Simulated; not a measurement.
Job for the program: R-CCSD(T)/aug-cc-pVQZ on H2O (SMILES O).

Input:
```yaml
crystal:
  periodic: [false, false, false]
  atoms:
    - {symbol: O, position_ang: [-0.13957094, 0.04763929, -0.29292109]}
    - {symbol: H, position_ang: [-0.19305451, 0.01711521, 0.66818321]}
    - {symbol: H, position_ang: [0.40526958, -0.70618005, -0.54001064]}
basis:
  gaussian:
    orbitals: aug-cc-pVQZ
magnetization: {spin_polarized: false}
correlation: {method: ccsd_t, electrons: outside_noble_gas}
scf: {lower_state_search: off}
```

Output:

```
WARN dft: RAYON_NUM_THREADS=1 ignored (pool sized by the plan → 1); use --threads N
Functional definition: HF
these checks for a lower state are left out or cut short: stability, starts, cluster_reference, orbital_swaps, neighbouring_geometries, increment
integrals: 0.53 GiB planned
1027 factors; integrals over basis functions are off by at most 1.1e-3 eV
mean field: 0.31 GiB planned
mean field evaluation 1: about -2067.9645 eV, gradient 3.4e1 eV
mean field evaluation 2: about -2067.9644 eV, gradient 3.4e1 eV
mean field evaluation 4: about -2069.8421 eV, gradient 1.4e0 eV
mean field evaluation 8: about -2069.8499 eV, gradient 4.6e-5 eV
mean field -2069.84988239 eV, -76.0655801833 hartree, gradient 1.7e-6 eV, S^2 0.000000; 0 other end points of the search recorded, 0 dependent functions left out
1 core orbitals not correlated
reference -2069.84988239 eV, -76.0655801833 hartree; 4, 4 occupied and 167, 167 virtual orbitals, 1027 factors
second order -7.79006024 eV of doubles, -0.00000000 eV of singles
coupled cluster: 1.04 GiB planned
cycle   1  -7.67988505 eV  change    1.1e-1 eV  update   4.7e-2
cycle   2  -7.82145040 eV  change   -1.4e-1 eV  update   1.3e-2
cycle   3  -7.85550475 eV  change   -3.4e-2 eV  update   5.9e-3
cycle   4  -7.85152894 eV  change    4.0e-3 eV  update   1.2e-3
cycle   5  -7.85138457 eV  change    1.4e-4 eV  update   4.7e-4
cycle   6  -7.85147923 eV  change   -9.5e-5 eV  update   1.2e-4
cycle   7  -7.85142321 eV  change    5.6e-5 eV  update   3.9e-5
cycle   8  -7.85141122 eV  change    1.2e-5 eV  update   1.1e-5
cycle   9  -7.85141041 eV  change    8.1e-7 eV  update   3.4e-6
perturbative correction -0.25634615 eV, -0.0094205473 hartree
Total energy: -2077.95763896 eV, -76.3635347414 hartree
Checks for a lower state left out: stability, starts, cluster_reference, orbital_swaps, neighbouring_geometries, increment
```

The run converged.

Cost: roughly 13 core-seconds.
